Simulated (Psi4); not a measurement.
**SiH4 (silane): MP2/cc-pVTZ**

Aim: the energy change on altering one bond length of SiH4 (silane) at MP2/cc-pVTZ, from 2 runs. 

The calculation is run with Psi4 1.11.

2 further runs of the same task are left out: 2 that didn't finish.

## (1) The system as given

The species is SiH4 (5 atoms), meant as a singlet with charge 0. SMILES: `[SiH4]`. The shape is that of a PBE0-D4/def2-TZVP optimisation.

Bond lengths: Si1–H2 1.485 Å, Si1–H3 1.485 Å, Si1–H4 1.485 Å, Si1–H5 1.485 Å. Angles: H2–Si1–H3 109.5°, H2–Si1–H4 109.5°, H2–Si1–H5 109.5°, H3–Si1–H4 109.5°, H3–Si1–H5 109.5°, H4–Si1–H5 109.5°.

## (2) A single-point energy at MP2/cc-pVTZ

File calc.in:

```
memory 1600 mb

molecule molecule1 {
  0 1
  Si
  H 1 R2
  H 1 R3 2 A3
  H 1 R4 2 A4 3 D4
  H 1 R5 4 A5 2 D5

  R2 = 1.484596
  R3 = 1.484602
  A3 = 109.45802
  R4 = 1.484553
  A4 = 109.4747
  D4 = -119.99887
  R5 = 1.484636
  A5 = 109.47908
  D5 = 120.00375
  symmetry c1
  no_reorient
  no_com
}

set basis cc-pVTZ
set puream true
set e_convergence 1e-09
set d_convergence 1e-08
set scf_type pk
set num_frozen_docc 5
set mp2_type conv

E = energy("mp2")
```

Started as:

```console
$ psi4 -n 1 calc.in calc.out
```

calc.out:

```text
[...]
  Running in c1 symmetry.
[...]
  Nuclear repulsion =   21.270587480828532
[...]
  Multiplicity = 1
[...]
  Nalpha       = 9
  Nbeta        = 9
[...]
    Number of basis functions: 90
[...]
   @RHF iter   1:  -291.23244544805789   -4.73326e-01   1.74341e-03 DIIS/ADIIS
[...]
   @RHF iter   8:  -291.26051242477371   -6.53699e-12   1.63580e-09 DIIS
[...]
    Orbital Energies [Eh]
    ---------------------
    Doubly Occupied:
       1A    -68.776888     2A     -6.126016     3A     -4.232013
       4A     -4.232012     5A     -4.232012     6A     -0.730100
       7A     -0.485842     8A     -0.485818     9A     -0.485800
[...]
  @RHF Final Energy:  -291.26051242477371
   => Energetics <=
    Nuclear Repulsion Energy =             21.2705874808285316
    One-Electron Energy =                -445.4891954160985392
    Two-Electron Energy =                 132.9580955104963209
    Total Energy =                       -291.2605124247737081
[...]
 Multipole Moments:
 ------------------------------------------------------------------------------------
     Multipole            Electronic (a.u.)      Nuclear  (a.u.)        Total (a.u.)
 ------------------------------------------------------------------------------------
 L = 1.  Multiply by 2.5417464519 to convert [e a0] to [Debye]
 Dipole X            :         -0.0002818            0.0001718           -0.0001100
 Dipole Y            :         -0.0004392            0.0002782           -0.0001610
 Dipole Z            :         -0.0003868            0.0002458           -0.0001410
 Magnitude           :                                                    0.0002407
[...]
	SCS-MP2 Total Energy (a.u.)        :  -291.41978822546463
	SOS-MP2 Total Energy (a.u.)        :  -291.41496324677900
	SCSN-MP2 Total Energy (a.u.)       :  -291.28598831223377
[...]
	SOS-PI-MP2 Total Energy (a.u.)     :  -291.44070505044658
[...]
	MP2 Total Energy (a.u.)            :  -291.40369637916831
[...]
```

Run time: 4.2 s. Hardware: 1 thread of AMD EPYC 9R45 (Zen 5), shared host; peak memory 0.51 GiB.

## (3) The distorted shape

File input.inp:

```
memory 1600 mb

molecule geom {
  0 1
  Si
  H 1 R2
  H 1 R3 2 A3
  H 1 R4 2 A4 3 D4
  H 1 R5 4 A5 2 D5

  R2 = 1.484596
  R3 = 1.484602
  A3 = 109.45802
  R4 = 1.484553
  A4 = 109.4747
  D4 = -119.99887
  R5 = 2.6723
  A5 = 109.47908
  D5 = 120.00376
  units angstrom
  symmetry c1
  no_reorient
  no_com
}

set puream true
set e_convergence 1e-09
set d_convergence 1e-08
set scf_type pk
set num_frozen_docc 5
set mp2_type conv

E, wfn = energy('mp2/cc-pVTZ', return_wfn=True)
```

Started as:

```console
$ psi4 -i input.inp -o input.out -n 1
```

input.out:

```text
[...]
  Running in c1 symmetry.
[...]
  Nuclear repulsion =   18.856461159650692
[...]
  Multiplicity = 1
[...]
  Nalpha       = 9
  Nbeta        = 9
[...]
    Number of basis functions: 90
[...]
   @RHF iter   1:  -291.08854871237577   -5.80827e-01   1.70781e-03 DIIS/ADIIS
[...]
   @RHF iter   9:  -291.12244356329239   -5.17275e-12   3.31987e-09 DIIS
[...]
    Orbital Energies [Eh]
    ---------------------
    Doubly Occupied:
       1A    -68.848669     2A     -6.190671     3A     -4.296384
       4A     -4.296068     5A     -4.296068     6A     -0.735462
       7A     -0.515827     8A     -0.515788     9A     -0.339746
[...]
  @RHF Final Energy:  -291.12244356329239
   => Energetics <=
    Nuclear Repulsion Energy =             18.8564611596506921
    One-Electron Energy =                -439.8884444612606330
    Two-Electron Energy =                 129.9095397383175339
    Total Energy =                       -291.1224435632924497
[...]
 Multipole Moments:
 ------------------------------------------------------------------------------------
     Multipole            Electronic (a.u.)      Nuclear  (a.u.)        Total (a.u.)
 ------------------------------------------------------------------------------------
 L = 1.  Multiply by 2.5417464519 to convert [e a0] to [Debye]
 Dipole X            :         -1.6060258            0.7941818           -0.8118440
 Dipole Y            :          0.9263586           -0.4579767            0.4683819
 Dipole Z            :          0.6550585           -0.3238313            0.3312272
 Magnitude           :                                                    0.9940743
[...]
	SCS-MP2 Total Energy (a.u.)        :  -291.29130010160213
	SOS-MP2 Total Energy (a.u.)        :  -291.28659934594646
	SCSN-MP2 Total Energy (a.u.)       :  -291.14726355315446
[...]
	SOS-PI-MP2 Total Energy (a.u.)     :  -291.31395864305546
[...]
	MP2 Total Energy (a.u.)            :  -291.27334231580454
[...]
```

Run time: 4.2 s. Hardware: 1 thread of AMD EPYC 9R45 (Zen 5), shared host; peak memory 0.51 GiB.

## (4) Results

At MP2/cc-pVTZ, 5 core orbitals frozen:

| quantity | value |
| --- | --- |
| first shape: total energy | -291.40370 Eh |
| first shape: HOMO energy (Hartree–Fock orbitals) | -13.22 eV |
| first shape: LUMO energy (Hartree–Fock orbitals) | 4.18 eV |
| first shape: HOMO–LUMO gap (Hartree–Fock orbitals) | 17.40 eV |
| first shape: correlation energy (5 core orbitals frozen) | -143.2 mEh |
| distorted shape: total energy | -291.27334 Eh |
| distorted shape: HOMO energy (Hartree–Fock orbitals) | -9.24 eV |
| distorted shape: LUMO energy (Hartree–Fock orbitals) | 0.34 eV |
| distorted shape: HOMO–LUMO gap (Hartree–Fock orbitals) | 9.58 eV |
| distorted shape: correlation energy (5 core orbitals frozen) | -150.9 mEh |
| energy change with the Si1–H5 bond stretched from 1.485 to 2.672 Å | 3.547 eV |

**Reading.** One bond (distorted shape) is far stretched, which a spin-restricted single reference describes badly; perturbation theory on it can break down and give far too much correlation. With the Si1–H5 bond stretched from 1.485 to 2.672 Å the energy rises by 3.55 eV (342 kJ/mol). The first shape isn't relaxed at this level, so the change isn't measured from a minimum. A restricted reference can't describe the breaking bond well at this length.
